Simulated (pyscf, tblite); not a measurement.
## Routes from H₂Al–AsH₂ + water (H₂O)

Candidate steps break at most two bonds and form at most two. Each was searched with GFN2-xTB (tblite) first. Optimised with ωB97X-D3(BJ)/def2-SVP in PySCF. Energies: ωB97M-D3(BJ)/def2-TZVP, kcal/mol, from the separated reactants, singlet surface; ΔG‡ with ideal gas, 1 atm, RRHO with modes under 100 cm⁻¹ raised to 100, one conformer, R ln 2 for chiral ones without a mode under 150 cm⁻¹.

```tsv
products	type	ΔE‡	ΔE	ΔG‡ 298 K	ΔG‡ 900 K	ν‡ (cm⁻¹)
HO–AlH–AsH₂ + H₂	four-centre exchange	-5.1	-29.5	4.6	26.2	1304i
AsH₃ + HO–AlH₂	four-centre exchange	-2.7	-21.2	5.9	27.4	1220i
```

Row 1: On the reactant side the descent ends in an adduct with a Al–O contact, 22.1 kcal/mol under the separated species and 16.3 kcal/mol under the saddle at ωB97X-D3(BJ)/def2-TZVP. Row 2: On the reactant side the descent ends in an adduct with a Al–O contact, 22.5 kcal/mol under the separated species and 20.2 kcal/mol under the saddle at ωB97X-D3(BJ)/def2-TZVP. On the product side the descent ends in a complex, 4.6 kcal/mol under the separated species and 19.3 kcal/mol under the saddle at ωB97X-D3(BJ)/def2-TZVP. 

Candidates for which no direct saddle was found, with how the search ended (this doesn't prove that none exists):
- HO–AsH–AlH₂ + H₂: search ended on a saddle between other species

Plain bond fissions and candidates not yet searched are not listed, and one of them may be faster. Each barrier is that of the saddle found; lower ones may exist. Elements up to Kr have no core potential and no relativistic terms here.
